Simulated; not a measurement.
Rock-salt SrS was calculated with r²SCAN+rVV10 (PAW).

Run with plane-wave cutoff 560 eV, 10×10×10 k mesh, Fermi–Dirac smearing 0.01 eV, scalar-relativistic PAW data made under PBE.

The cell is scaled about its equilibrium volume:

| V (Å³/atom) | P (GPa) | direct gap at Γ (eV) | smallest gap on the k mesh (eV) |
|---|---|---|---|
| 25.584 | 3.84 | 4.708 | 2.708 |
| 26.128 | 2.42 | 4.576 | 2.758 |
| 26.673 | 1.15 | 4.451 | 2.804 |
| 27.217 | 0.00 | 4.330 | 2.846 |
| 27.761 | -1.03 | 4.215 | 2.885 |
| 28.306 | -1.96 | 4.104 | 2.922 |
| 28.850 | -2.79 | 3.997 | 2.955 |

The fundamental gap (2.85 eV at the equilibrium volume, with added k points) lies elsewhere than Γ–Γ.

Spin–orbit coupling is not included.
